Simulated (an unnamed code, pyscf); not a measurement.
•H₂C–OH -> H₂C=O + H•, a bond scission on the doublet surface: H–O broken, none formed. Structures and frequencies: ωB97X-D3(BJ)/def2-SVP in PySCF. Wave-function energies: unnamed code, frozen core, RHF or UHF references. Electronic energies without zero-point energy, in kJ/mol, from the reactant's lowest minimum found.

| level | barrier | reaction energy |
|---|---|---|
| M06-2X/def2-TZVP | 189.38 | +149.10 |
| B3LYP-D3(BJ)/def2-TZVP | 170.66 | +151.84 |
| CCSD(T)/cc-pV(D+d)Z | 175.19 | +122.02 |
| CCSDT(Q)/cc-pV(D+d)Z | (withheld) | (withheld) |
| CCSD(T)/cc-pV(T+d)Z | 188.70 | +142.96 |
| CCSD(T)/cc-pV(Q+d)Z | (withheld) | +146.38 |

Complete the blanks.


- CCSDT(Q)/cc-pV(D+d)Z, barrier: 172.73
- CCSDT(Q)/cc-pV(D+d)Z, reaction energy: +121.34
- CCSD(T)/cc-pV(Q+d)Z, barrier: 190.07

In cc-pV(D+d)Z, going from CCSD(T) to CCSDT(Q) shifts the barrier by -2.46 and the reaction energy by -0.68 kJ/mol. With HF in the quadruple-zeta basis and the correlation energy extrapolated as X⁻³ from X = 3, 4, CCSD(T) gives 190.62 and +148.38; adding the double-zeta shift gives ΔE‡ = 188.16 and ΔE = +147.70 kJ/mol, without core correlation, relativity or geometry relaxation at these levels. One saddle was located; it need not be the lowest between these sides. A UHF reference is spin-contaminated (<S²> up to 0.95).
